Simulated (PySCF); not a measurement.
**One shape, several levels: C6H12 (2,3-dimethyl-2-butene)**

Wanted: a comparison of 6 runs (HF/STO-3G, B3LYP/6-31G*, BHLYP/6-31G*, CAM-B3LYP/6-31G*, M06-L/6-31G*, wB97X/6-31G*) of C6H12 (2,3-dimethyl-2-butene). Input form: a Python script.

The calculation is run with PySCF 2.14.0.

2 further runs of the same task are left out: 2 set aside as unsound or not needed.

### Step 1. Starting point

C6H12 has 18 atoms, charge 0, and is taken as a singlet. SMILES: `CC(C)=C(C)C`. Geometry: relaxed at GFN2-xTB.

Some bond lengths: C1–C2 1.502 Å, C2–C3 1.502 Å, C2–C4 1.335 Å, C4–C5 1.503 Å, C4–C6 1.502 Å, C1–H7 1.086 Å, C1–H8 1.091 Å, C1–H9 1.091 Å, C3–H10 1.090 Å, C3–H11 1.091 Å, C3–H12 1.086 Å, C5–H13 1.091 Å, C5–H14 1.091 Å, C5–H15 1.087 Å, C6–H16 1.086 Å, C6–H17 1.090 Å. Some angles: C1–C2–C3 117.6°, C1–C2–C4 121.2°, C3–C2–C4 121.2°, C2–C4–C5 121.1°, C2–C4–C6 121.2°, C5–C4–C6 117.6°, C2–C1–H7 111.3°, C2–C1–H8 110.8°, C2–C1–H9 110.8°, C2–C3–H10 110.7°.

### Step 2. A single-point energy at HF/STO-3G (run 1)

Contents of mol.xyz:

```xyz
18

C      0.494580    -1.569200     1.018310
C      0.480030    -0.464440     0.000210
C      1.585910    -0.438960    -1.016510
C     -0.481280     0.462480    -0.000990
C     -0.494580     1.567150    -1.019490
C     -1.585920     0.440100     1.017010
H      1.338880    -2.235490     0.864740
H     -0.421500    -2.158270     0.962590
H      0.557770    -1.163160     2.028430
H      2.140540     0.498270    -0.960320
H      1.183570    -0.517410    -2.027210
H      2.282810    -1.257970    -0.861860
H      0.415160     2.164950    -0.953210
H     -0.542190     1.160350    -2.030190
H     -1.346690     2.226030    -0.875940
H     -2.285990     1.255700     0.858600
H     -1.183110     0.528980     2.026430
H     -2.138010    -0.499100     0.969410
```

Contents of input.py:

```python
from pyscf import gto, scf

mol = gto.M(
    atom='mol.xyz',
    basis='sto-3g',
    max_memory=1860,
    verbose=3,
)

mf = scf.RHF(mol)
mf.conv_tol = 1e-10
mf.kernel()
if not mf.converged:
    mf = mf.newton().run(mf.mo_coeff, mf.mo_occ)

e_final = mf.e_tot
print(f'total energy: {e_final:.8f} hartree')
```

On the command line:

```console
$ OMP_NUM_THREADS=1 python input.py
```

What it wrote:

```text
converged SCF energy = -231.402737059118
total energy: -231.40273706 hartree
```

Run time: 2.1 s. Hardware: 1 thread of Intel Xeon at 2.70GHz, shared host; peak memory 0.1 GiB.

### Step 3. A single-point energy at B3LYP/6-31G(d) (spherical functions) (run 2)

Contents of run.py:

```python
from pyscf import gto, dft

mol = gto.M(
    atom='''
C    0.494580  -1.569200   1.018310
C    0.480030  -0.464440   0.000210
C    1.585910  -0.438960  -1.016510
C   -0.481280   0.462480  -0.000990
C   -0.494580   1.567150  -1.019490
C   -1.585920   0.440100   1.017010
H    1.338880  -2.235490   0.864740
H   -0.421500  -2.158270   0.962590
H    0.557770  -1.163160   2.028430
H    2.140540   0.498270  -0.960320
H    1.183570  -0.517410  -2.027210
H    2.282810  -1.257970  -0.861860
H    0.415160   2.164950  -0.953210
H   -0.542190   1.160350  -2.030190
H   -1.346690   2.226030  -0.875940
H   -2.285990   1.255700   0.858600
H   -1.183110   0.528980   2.026430
H   -2.138010  -0.499100   0.969410
''',
    basis='6-31g*',
    verbose=3,
    charge=0,
    max_memory=1860,
    spin=0,
)

mf = dft.RKS(mol, xc='b3lyp')
mf.conv_tol = 1e-10
mf.grids.level = 5
mf.kernel()
if not mf.converged:
    mf = mf.newton().run(mf.mo_coeff, mf.mo_occ)

e_final = mf.e_tot
print('Final energy', e_final)
```

On the command line:

```console
$ OMP_NUM_THREADS=1 python run.py
```

What it wrote:

```text
converged SCF energy = -235.845165796589
Final energy -235.84516579658873
```

Wall time 49 s (1 thread of Intel Xeon at 2.70GHz, shared host); peak memory 0.59 GiB.

Runs 3 to 5 aren't shown in full; the table further down has their settings and results.

### Step 4. A single-point energy at wB97X/6-31G(d) (spherical functions) (run 6)

Contents of run.py:

```python
from pyscf import gto, dft

mol = gto.M(
    atom='''
C      0.934621    -2.965358     1.924327
C      0.907125    -0.877664     0.000397
C      2.996936    -0.829514    -1.920926
C     -0.909487     0.873961    -0.001871
C     -0.934621     2.961484    -1.926557
C     -2.996954     0.831668     1.921870
H      2.530117    -4.224464     1.634122
H     -0.796520    -4.078539     1.819031
H      1.054033    -2.198054     3.833177
H      4.045034     0.941594    -1.814742
H      2.236623    -0.977763    -3.830872
H      4.313886    -2.377219    -1.628679
H      0.784539     4.091163    -1.801306
H     -1.024591     2.192744    -3.836503
H     -2.544875     4.206587    -1.655287
H     -4.319895     2.372929     1.622519
H     -2.235754     0.999627     3.829398
H     -4.040253    -0.943162     1.831919
''',
    max_memory=1860,
    verbose=3,
    basis='6-31g*',
    unit='bohr',
)

myscf = dft.RKS(mol, xc='wb97x')
myscf.conv_tol = 1e-10
myscf.grids.level = 5
myscf.kernel()
if not myscf.converged:
    myscf = myscf.newton().run(myscf.mo_coeff, myscf.mo_occ)

etot = myscf.e_tot
print(f'total energy: {etot:.8f} hartree')
```

On the command line:

```console
$ OMP_NUM_THREADS=1 python run.py
```

What it wrote:

```text
converged SCF energy = -235.780355661381
total energy: -235.78035566 hartree
```

Wall time 77 s (1 thread of Intel Xeon at 2.70GHz, shared host); peak memory 0.59 GiB.

### Step 5. All runs side by side

```tsv
run	level	integration grid	energy (Eh)	dipole moment (D)	HOMO energy (eV)	LUMO energy (eV)	wall time
1	HF/STO-3G	–	-231.402737	0.00	-7.10	8.68	2.1 s
2	B3LYP/6-31G* (spherical functions)	5	-235.845166	0.00	-5.68	0.98	49 s
3	BHLYP/6-31G* (spherical functions)	5	-235.683965	0.00	-6.91	2.31	45 s
4	CAM-B3LYP/6-31G* (spherical functions)	5	-235.689822	0.00	-7.20	2.40	99 s
5	M06-L/6-31G* (spherical functions)	5	-235.801209	0.01	-5.00	0.32	1.7 min
6	wB97X/6-31G* (spherical functions)	5	-235.780356	0.00	-8.26	3.38	77 s
```

### Step 6. Outcome

| quantity | value |
| --- | --- |
| run 6: total energy | -235.78036 Eh |
| run 6: dipole moment | 0.00 D |
| run 6: HOMO energy | -8.26 eV |
| run 6: LUMO energy | 3.38 eV |
| run 6: HOMO–LUMO gap | 11.64 eV |

What this shows: The HOMO–LUMO gap runs from 5.32 eV (M06-L/6-31G*) to 15.78 eV (HF/STO-3G). The two ends differ in method and basis. Totals of different functionals can't be ranked against each other. In run 1 the basis is minimal, so the values are rough. All runs together took 6.3 min, the longest 1.7 min.
